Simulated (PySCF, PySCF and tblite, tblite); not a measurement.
**C4H5NO: a path driven as rotation about a bond, and NMR exchange**

How fast is rotation about a bond in C4H5NO (`C#CC(=O)NC`), and when do the exchanging lines merge?

Programs: PySCF 2.14.0 with density-fitted response routines of our own, and tblite 0.8.0. All values are computed, except where a source is named. Atoms count from 0 throughout.

### Step 1. The starting structure

11 atoms, charge 0, multiplicity 1; geometry from: force field or distance geometry start.

Bonds of the start (Å): C0–C1 1.21, C0–H6 1.06, C1–C2 1.44, C2–N4 1.38, C2–O3 1.21, C5–H10 1.09, C5–H8 1.09, C5–H9 1.09, N4–C5 1.44, N4–H7 1.02.

### Step 2. GFN2-xTB relaxation, start minimum

Job settings and geometry (Å):

```
{"job": {"xc": "GFN2-xTB", "basis": "xTB", "kind": "relax"}, "charge": 0, "multiplicity": 1}
C      2.940200     0.196600    -0.355900
C      1.813500    -0.034600     0.019700
C      0.488300    -0.329600     0.495200
O      0.314600    -0.894800     1.548600
N     -0.525500     0.101300    -0.331600
C     -1.913600    -0.013400     0.032500
H      3.924300     0.407000    -0.688400
H     -0.265800     0.676500    -1.131700
H     -2.161100     0.827300     0.682500
H     -2.521800     0.017100    -0.866700
H     -2.087600    -0.950800     0.569800
```

Launch:

```
$ OMP_NUM_THREADS=1 python ens_run.py task.json out
```

One launch serves the whole session.

The log of the run:

```text
step      E/eV     max force
  0    -490.44190    1.440
  1    -490.44094    2.825
  2    -490.47215    0.723
  3    -490.48008    0.502
  4    -490.48486    0.185
  5    -490.48781    0.172
  6    -490.48882    0.100
  7    -490.48970    0.089
  8    -490.49051    0.083
  9    -490.49119    0.090
 10    -490.49172    0.080
 11    -490.49217    0.062
 12    -490.49265    0.069
 13    -490.49325    0.079
 14    -490.49392    0.081
 15    -490.49448    0.063
 16    -490.49490    0.057
 17    -490.49529    0.062
 18    -490.49575    0.073
 19    -490.49622    0.065
 20    -490.49665    0.059
 21    -490.49712    0.068
 22    -490.49775    0.080
 23    -490.49870    0.116
 24    -490.50007    0.137
 25    -490.50173    0.133
 26    -490.50343    0.118
 27    -490.50536    0.149
 28    -490.50792    0.188
 29    -490.51042    0.165
 30    -490.51005    0.223
 31    -490.51345    0.109
 32    -490.51418    0.071
 33    -490.51525    0.076
 34    -490.51571    0.071
 35    -490.51611    0.078
 36    -490.51641    0.070
 37    -490.51672    0.047
 38    -490.51696    0.034
 39    -490.51709    0.030
 40    -490.51720    0.035
 41    -490.51735    0.037
 42    -490.51760    0.038
 43    -490.51780    0.037
 44    -490.51795    0.034
 45    -490.51807    0.030
 46    -490.51820    0.032
 47    -490.51835    0.036
 48    -490.51848    0.034
 49    -490.51861    0.043
 50    -490.51880    0.044
 51    -490.51908    0.046
 52    -490.51938    0.036
 53    -490.51957    0.028
 54    -490.51966    0.024
 55    -490.51972    0.021
 56    -490.51979    0.024
 57    -490.51990    0.025
 58    -490.51996    0.019
 59    -490.52000    0.019
 60    -490.52004    0.017
 61    -490.52009    0.015
 62    -490.52013    0.011
 63    -490.52015    0.008
 64    -490.52016    0.009
 65    -490.52017    0.011
 66    -490.52017    0.026
 67    -490.52018    0.011
 68    -490.52019    0.010
 69    -490.52019    0.006
 70    -490.52020    0.006
 71    -490.52020    0.008
 72    -490.52020    0.007
 73    -490.52021    0.006
 74    -490.52021    0.006
 75    -490.52021    0.009
 76    -490.52022    0.012
 77    -490.52023    0.010
 78    -490.52023    0.004
 79    -490.52023    0.004
 80    -490.52024    0.007
 81    -490.52024    0.010
 82    -490.52025    0.009
 83    -490.52025    0.005
 84    -490.52026    0.003
 85    -490.52026    0.003
 86    -490.52026    0.003
```

The energy fell by 0.078 eV, and the atoms moved 0.26 Å (root mean square).

### Step 3. Relaxed scan, rotation

Job settings and geometry (Å):

```
{"job": {"xc": "GFN2-xTB", "basis": "xTB", "coordinate": [["t", [1, 2, 4, 5], 0.25], ["t", [1, 2, 4, 7], 0.25], ["t", [3, 2, 4, 5], 0.25], ["t", [3, 2, 4, 7], 0.25]], "kind": "drive"}, "charge": 0, "multiplicity": 1}
C      2.932245     0.189530    -0.359384
C      1.803258    -0.050961    -0.033539
C      0.479601    -0.409617     0.435896
O      0.288711    -1.199139     1.335351
N     -0.503109     0.233664    -0.240766
C     -1.898803     0.032500     0.054551
H      3.914457     0.412108    -0.658582
H     -0.256946     0.876262    -0.976897
H     -2.368953     0.968048     0.364680
H     -2.426849    -0.361564    -0.816271
H     -1.958187    -0.688160     0.868996
```

The log of the run:

```text
point  coordinate     E/eV
  0    104.100     -490.47352
  1    118.400     -490.34071
  2    133.100     -490.14525
  3    148.400     -489.95801
  4    164.000     -489.79959
  5    180.000     -489.73750
  6    196.000     -489.79854
  7    211.700     -489.96256
  8    226.800     -490.17096
  9    241.400     -490.35371
 10    255.700     -490.47292
 11    270.000     -490.51301
```

The highest point is number 5, 17.0 kcal/mol above the first.

### Step 4. Nudged elastic band, leg 1

Changed since step 3:

```diff
@@ -1,2 +1,2 @@
-{"job": {"xc": "GFN2-xTB", "basis": "xTB", "coordinate": [["t", [1, 2, 4, 5], 0.25], ["t", [1, 2, 4, 7], 0.25], ["t", [3, 2, 4, 5], 0.25], ["t", [3, 2, 4, 7], 0.25]], "kind": "drive"}, "charge": 0, "multiplicity": 1}
+{"job": {"xc": "GFN2-xTB", "basis": "xTB", "kind": "neb"}, "charge": 0, "multiplicity": 1}
 C      2.932245     0.189530    -0.359384
```

The log of the run:

```text
image   E - E0 / eV
  0       0.0000
  1       0.0820
  2       0.3447
  3       0.7813
  4       0.5792
  5       0.1850
  6       0.0064
```

The highest point is number 3, 18.0 kcal/mol above the first.

### Step 5. Saddle search, leg 1

Job settings and geometry (Å):

```
{"job": {"xc": "GFN2-xTB", "basis": "xTB", "kind": "saddle"}, "charge": 0, "multiplicity": 1}
C      2.801588     0.346031     0.176848
C      1.725092    -0.139439    -0.044855
C      0.431622    -0.733367    -0.255164
O      0.200230    -1.905700    -0.127035
N     -0.535769     0.264741    -0.605472
C     -1.659549     0.306612     0.325090
H      3.739841     0.781526     0.361795
H     -0.883430     0.062032    -1.540279
H     -2.341677     1.088372    -0.003191
H     -2.204424    -0.641682     0.402728
H     -1.273523     0.570874     1.309535
```

The log of the run:

```text
step      E/eV     max force
  0    -489.73895   0.0546
  1    -489.73831   0.0629
  2    -489.73848   0.0147
  3    -489.73851   0.0010
lowest wavenumbers (cm-1): -209.7 127.1 173.0 196.0 258.6 444.4
```

Point group C1; 1 imaginary mode, 210i cm⁻¹, carried by C5, N4, H7, O3. Steps downhill from it reached both ends.

### Step 6. Saddle search, other pyramid

Job settings and geometry (Å):

```
{"job": {"xc": "GFN2-xTB", "basis": "xTB", "kind": "saddle"}, "charge": 0, "multiplicity": 1}
C      2.796166     0.338398     0.192840
C      1.716308    -0.140573    -0.024253
C      0.426778    -0.729515    -0.267862
O      0.194222    -1.905269    -0.178614
N     -0.537765     0.273112    -0.616917
C     -0.159260     0.995038    -1.828618
H      3.736912     0.768973     0.377940
H     -0.600817     0.935448     0.153788
H     -0.899472     1.771242    -2.010269
H      0.836710     1.450563    -1.769199
H     -0.175130     0.292986    -2.662260
```

The log of the run:

```text
step      E/eV     max force
  0    -489.65409   0.5963
  1    -489.68259   0.1024
  2    -489.68280   0.0377
  3    -489.68285   0.0158
  4    -489.68286   0.0028
lowest wavenumbers (cm-1): -190.1 116.7 169.6 203.9 260.9 449.9
```

Point group C1; 1 imaginary mode, 190i cm⁻¹, carried by N4, C5, O3, H7. Steps downhill from it reached both ends.

### Step 7. Shieldings, start: PBE/pcSseg-1

Job settings and geometry (Å):

```
{"job": {"kind": "nmr", "xc": "PBE", "basis": "pcSseg-1", "pop": false}, "charge": 0, "multiplicity": 1}
C      2.932245     0.189530    -0.359384
C      1.803258    -0.050961    -0.033539
C      0.479601    -0.409617     0.435896
O      0.288711    -1.199139     1.335351
N     -0.503109     0.233664    -0.240766
C     -1.898803     0.032500     0.054551
H      3.914457     0.412108    -0.658582
H     -0.256946     0.876262    -0.976897
H     -2.368953     0.968048     0.364680
H     -2.426849    -0.361564    -0.816271
H     -1.958187    -0.688160     0.868996
```

The log of the run:

```text
coarse grid: 9592 points
cycle   1  E = -284.7312057906  dE =  9.103e-01  |g| = 9.576e-01  |ddm| = 3.170e+00
cycle   2  E = -282.7905268579  dE =  1.941e+00  |g| = 2.911e+00  |ddm| = 4.803e+00
cycle   3  E = -284.8379659052  dE = -2.047e+00  |g| = 5.548e-01  |ddm| = 4.410e+00
cycle   4  E = -284.8975149175  dE = -5.955e-02  |g| = 3.018e-01  |ddm| = 6.810e-01
cycle   5  E = -284.9058212047  dE = -8.306e-03  |g| = 2.284e-01  |ddm| = 3.013e-01
cycle   6  E = -284.9177848756  dE = -1.196e-02  |g| = 5.761e-02  |ddm| = 1.759e-01
cycle   7  E = -284.9185504762  dE = -7.656e-04  |g| = 1.922e-02  |ddm| = 4.982e-02
cycle   8  E = -284.9186347038  dE = -8.423e-05  |g| = 4.546e-03  |ddm| = 1.695e-02
cycle   9  E = -284.9186391914  dE = -4.488e-06  |g| = 1.174e-03  |ddm| = 5.204e-03
final grid: 93896 points
cycle  10  E = -284.9805250169  dE =  2.485e-05  |g| = 2.065e-02  |ddm| = 5.156e-02
cycle  11  E = -284.9797971083  dE =  7.279e-04  |g| = 6.350e-02  |ddm| = 6.946e-02
cycle  12  E = -284.9806014677  dE = -8.044e-04  |g| = 6.263e-03  |ddm| = 5.758e-02
cycle  13  E = -284.9806107198  dE = -9.252e-06  |g| = 8.670e-04  |ddm| = 5.689e-03
cycle  14  E = -284.9806108524  dE = -1.326e-07  |g| = 3.576e-04  |ddm| = 9.017e-04
cycle  15  E = -284.9806108767  dE = -2.431e-08  |g| = 1.388e-04  |ddm| = 3.201e-04
cycle  16  E = -284.9806108811  dE = -4.376e-09  |g| = 4.358e-05  |ddm| = 1.141e-04
cycle  17  E = -284.9806108815  dE = -4.258e-10  |g| = 1.524e-05  |ddm| = 4.254e-05
converged SCF energy = -284.9806108815

GIAO shielding tensors (ppm)
atom      isotropic    diamagn.    paramagn.     s11        s22        s33       span
  0 C      107.272     256.357    -149.084     40.345     47.204    234.268    193.922
  1 C      100.683     253.761    -153.078     -3.886     15.200    290.734    294.621
  2 C       34.284     246.770    -212.485    -56.022     73.670     85.204    141.227
  3 O      -74.607     402.311    -476.919   -384.231   -191.583    351.992    736.223
  4 N      128.177     327.802    -199.625     27.387    148.681    208.464    181.077
  5 C      156.677     244.329     -87.652    124.234    162.855    182.943     58.710
  6 H       29.744      33.466      -3.722     25.269     25.613     38.348     13.080
  7 H       26.671      34.375      -7.703     20.594     28.848     30.572      9.979
  8 H       29.171      28.025       1.146     23.745     27.591     36.177     12.432
  9 H       29.171      28.021       1.149     23.743     27.593     36.176     12.433
 10 H       27.131      28.894      -1.763     23.153     27.478     30.761      7.608
```

Run time: 12 s. Hardware: 1 thread of Arm Neoverse V2, shared host; peak memory 0.56 GiB.

This run: HOMO -6.11 eV, LUMO -1.71 eV; dipole 3.81 D.

### Step 8. Shieldings, saddle of leg 1: PBE/pcSseg-1

Job settings and geometry (Å):

```
{"job": {"kind": "nmr", "xc": "PBE", "basis": "pcSseg-1", "pop": false}, "charge": 0, "multiplicity": 1}
C      2.796166     0.338398     0.192840
C      1.716308    -0.140573    -0.024253
C      0.426778    -0.729515    -0.267862
O      0.194222    -1.905269    -0.178614
N     -0.537765     0.273112    -0.616917
C     -1.649190     0.313047     0.329550
H      3.736912     0.768973     0.377940
H     -0.902145     0.055088    -1.542305
H     -2.367543     1.053000    -0.016634
H     -2.153219    -0.653843     0.448156
H     -1.260523     0.627582     1.298101
```

The log of the run:

```text
coarse grid: 9592 points
cycle   1  E = -284.7146380991  dE =  8.466e-01  |g| = 9.195e-01  |ddm| = 3.164e+00
cycle   2  E = -283.7723233789  dE =  9.423e-01  |g| = 2.269e+00  |ddm| = 3.161e+00
cycle   3  E = -284.8180646914  dE = -1.046e+00  |g| = 5.171e-01  |ddm| = 2.595e+00
cycle   4  E = -284.8789622831  dE = -6.090e-02  |g| = 1.667e-01  |ddm| = 6.166e-01
cycle   5  E = -284.8776242041  dE =  1.338e-03  |g| = 1.768e-01  |ddm| = 2.178e-01
cycle   6  E = -284.8853751715  dE = -7.751e-03  |g| = 3.602e-02  |ddm| = 1.342e-01
cycle   7  E = -284.8856813777  dE = -3.062e-04  |g| = 7.644e-03  |ddm| = 3.122e-02
cycle   8  E = -284.8856926866  dE = -1.131e-05  |g| = 2.808e-03  |ddm| = 9.012e-03
cycle   9  E = -284.8856945495  dE = -1.863e-06  |g| = 5.113e-04  |ddm| = 3.070e-03
final grid: 93896 points
cycle  10  E = -284.9466288844  dE =  2.604e-05  |g| = 2.063e-02  |ddm| = 4.597e-02
cycle  11  E = -284.9459610070  dE =  6.679e-04  |g| = 6.118e-02  |ddm| = 6.129e-02
cycle  12  E = -284.9467063120  dE = -7.453e-04  |g| = 6.424e-03  |ddm| = 4.933e-02
cycle  13  E = -284.9467153245  dE = -9.012e-06  |g| = 1.566e-03  |ddm| = 5.343e-03
cycle  14  E = -284.9467157566  dE = -4.322e-07  |g| = 7.954e-04  |ddm| = 1.474e-03
cycle  15  E = -284.9467159246  dE = -1.680e-07  |g| = 1.620e-04  |ddm| = 6.473e-04
cycle  16  E = -284.9467159307  dE = -6.088e-09  |g| = 3.362e-05  |ddm| = 1.672e-04
cycle  17  E = -284.9467159309  dE = -2.074e-10  |g| = 1.165e-05  |ddm| = 3.134e-05
converged SCF energy = -284.9467159309

GIAO shielding tensors (ppm)
atom      isotropic    diamagn.    paramagn.     s11        s22        s33       span
  0 C       98.221     255.222    -157.002     29.484     62.125    203.053    173.570
  1 C       97.748     255.869    -158.121     -1.181     12.134    282.291    283.472
  2 C        5.228     247.039    -241.811    -90.593     30.921     75.357    165.949
  3 O     -295.272     402.259    -697.532   -733.314   -465.504    313.000   1046.314
  4 N      172.326     323.644    -151.318    125.428    151.908    239.641    114.213
  5 C      146.023     244.814     -98.791    118.196    138.959    180.913     62.717
  6 H       28.929      33.220      -4.291     25.335     25.515     35.937     10.602
  7 H       30.328      32.584      -2.255     24.060     29.195     37.731     13.671
  8 H       28.989      28.479       0.510     25.328     27.102     34.537      9.210
  9 H       28.451      29.014      -0.563     23.713     27.113     34.526     10.812
 10 H       29.058      29.601      -0.543     24.871     28.029     34.274      9.402
```

Run time: 12 s. Hardware: 1 thread of Arm Neoverse V2, shared host; peak memory 0.57 GiB.

This run: HOMO -5.63 eV, LUMO -2.94 eV; dipole 1.80 D.

### Step 9. Shieldings, end: PBE/pcSseg-1

Job settings and geometry (Å):

```
{"job": {"kind": "nmr", "xc": "PBE", "basis": "pcSseg-1", "pop": false}, "charge": 0, "multiplicity": 1}
C      2.344032     0.421955     0.571870
C      1.426838    -0.114915     0.014738
C      0.439890    -0.861208    -0.738321
O      0.753560    -1.747803    -1.506429
N     -0.846077    -0.501647    -0.524637
C     -1.327466     0.531814     0.352169
H      3.126123     0.911075     1.074741
H     -1.532433    -1.020703    -1.054322
H     -1.850314     1.306754    -0.214529
H     -2.015378     0.116729     1.092827
H     -0.481644     0.982223     0.868587
```

The log of the run:

```text
coarse grid: 9592 points
cycle   1  E = -284.7279385318  dE =  9.155e-01  |g| = 9.587e-01  |ddm| = 3.167e+00
cycle   2  E = -282.9394590670  dE =  1.788e+00  |g| = 2.793e+00  |ddm| = 5.345e+00
cycle   3  E = -284.8271729125  dE = -1.888e+00  |g| = 5.820e-01  |ddm| = 4.869e+00
cycle   4  E = -284.8991551709  dE = -7.198e-02  |g| = 2.676e-01  |ddm| = 6.890e-01
cycle   5  E = -284.9012216240  dE = -2.066e-03  |g| = 2.442e-01  |ddm| = 2.942e-01
cycle   6  E = -284.9152012750  dE = -1.398e-02  |g| = 5.459e-02  |ddm| = 1.892e-01
cycle   7  E = -284.9158935894  dE = -6.923e-04  |g| = 1.811e-02  |ddm| = 4.793e-02
cycle   8  E = -284.9159653242  dE = -7.173e-05  |g| = 4.981e-03  |ddm| = 1.584e-02
cycle   9  E = -284.9159710033  dE = -5.679e-06  |g| = 9.257e-04  |ddm| = 5.476e-03
final grid: 93896 points
cycle  10  E = -284.9773502251  dE =  2.930e-05  |g| = 2.112e-02  |ddm| = 4.531e-02
cycle  11  E = -284.9765199606  dE =  8.303e-04  |g| = 6.722e-02  |ddm| = 8.214e-02
cycle  12  E = -284.9774318965  dE = -9.119e-04  |g| = 5.907e-03  |ddm| = 6.916e-02
cycle  13  E = -284.9774400324  dE = -8.136e-06  |g| = 1.005e-03  |ddm| = 5.911e-03
cycle  14  E = -284.9774401632  dE = -1.308e-07  |g| = 6.309e-04  |ddm| = 1.149e-03
cycle  15  E = -284.9774402571  dE = -9.388e-08  |g| = 1.936e-04  |ddm| = 5.274e-04
cycle  16  E = -284.9774402660  dE = -8.910e-09  |g| = 3.408e-05  |ddm| = 1.504e-04
cycle  17  E = -284.9774402662  dE = -2.156e-10  |g| = 1.428e-05  |ddm| = 3.505e-05
converged SCF energy = -284.9774402662

GIAO shielding tensors (ppm)
atom      isotropic    diamagn.    paramagn.     s11        s22        s33       span
  0 C       99.507     255.639    -156.132     37.412     39.037    222.071    184.659
  1 C      104.431     260.424    -155.993      6.671     16.919    289.703    283.032
  2 C       32.351     240.774    -208.423    -53.092     74.469     75.677    128.769
  3 O      -98.920     399.411    -498.331   -365.263   -213.763    282.265    647.528
  4 N      132.797     324.865    -192.069     24.644    145.812    227.934    203.290
  5 C      150.878     245.409     -94.530    128.868    141.579    182.188     53.319
  6 H       29.322      33.328      -4.005     25.075     25.481     37.412     12.337
  7 H       27.273      32.328      -5.054     22.185     26.162     33.472     11.287
  8 H       28.577      28.441       0.136     23.909     26.640     35.183     11.274
  9 H       28.595      28.416       0.179     23.938     26.685     35.160     11.222
 10 H       27.571      29.895      -2.324     23.651     28.829     30.233      6.582
```

It took 12 s on 1 thread of Arm Neoverse V2, shared host; peak memory 0.57 GiB.

This run: HOMO -5.99 eV, LUMO -1.76 eV; dipole 4.08 D.

### Step 10. Single-point energy: PBE/pcSseg-1

Job settings and geometry (Å):

```
{"job": {"kind": "sp", "xc": "PBE", "basis": "pcSseg-1", "pop": false}, "charge": 0, "multiplicity": 1}
C      2.842410     0.314326     0.226586
C      1.773458    -0.185531     0.000341
C      0.448686    -0.707142    -0.265979
O      0.171358    -1.869566    -0.201809
N     -0.514270     0.293506    -0.615104
C     -0.190541     1.000821    -1.845126
H      3.788614     0.725283     0.429285
H     -0.609448     0.953900     0.152142
H     -0.983941     1.718425    -2.044217
H      0.772161     1.529438    -1.810556
H     -0.163832     0.276943    -2.658989
```

The log of the run:

```text
coarse grid: 9592 points
cycle   1  E = -284.7075598254  dE =  8.590e-01  |g| = 9.312e-01  |ddm| = 3.168e+00
cycle   2  E = -283.6098596114  dE =  1.098e+00  |g| = 2.399e+00  |ddm| = 3.355e+00
cycle   3  E = -284.8160934628  dE = -1.206e+00  |g| = 5.155e-01  |ddm| = 2.972e+00
cycle   4  E = -284.8756471596  dE = -5.955e-02  |g| = 1.916e-01  |ddm| = 6.493e-01
cycle   5  E = -284.8740700393  dE =  1.577e-03  |g| = 2.034e-01  |ddm| = 2.370e-01
cycle   6  E = -284.8843387322  dE = -1.027e-02  |g| = 3.302e-02  |ddm| = 1.513e-01
cycle   7  E = -284.8845927582  dE = -2.540e-04  |g| = 9.833e-03  |ddm| = 3.113e-02
cycle   8  E = -284.8846120367  dE = -1.928e-05  |g| = 3.427e-03  |ddm| = 1.213e-02
cycle   9  E = -284.8846148696  dE = -2.833e-06  |g| = 5.748e-04  |ddm| = 4.040e-03
final grid: 93896 points
cycle  10  E = -284.9456914005  dE =  2.260e-05  |g| = 2.046e-02  |ddm| = 5.041e-02
cycle  11  E = -284.9450466349  dE =  6.448e-04  |g| = 6.033e-02  |ddm| = 6.544e-02
cycle  12  E = -284.9457681304  dE = -7.215e-04  |g| = 6.090e-03  |ddm| = 5.220e-02
cycle  13  E = -284.9457761607  dE = -8.030e-06  |g| = 1.442e-03  |ddm| = 5.471e-03
cycle  14  E = -284.9457765284  dE = -3.677e-07  |g| = 7.490e-04  |ddm| = 1.441e-03
cycle  15  E = -284.9457766735  dE = -1.451e-07  |g| = 1.954e-04  |ddm| = 6.663e-04
cycle  16  E = -284.9457766821  dE = -8.649e-09  |g| = 4.097e-05  |ddm| = 2.060e-04
cycle  17  E = -284.9457766825  dE = -3.322e-10  |g| = 1.141e-05  |ddm| = 4.187e-05
converged SCF energy = -284.9457766825
```

Wall time 8.7 s (1 thread of Arm Neoverse V2, shared host); peak memory 0.46 GiB.

Key values: HOMO -5.82 eV, LUMO -2.88 eV; dipole 3.84 D.

(Continued in part 2 of 3.)
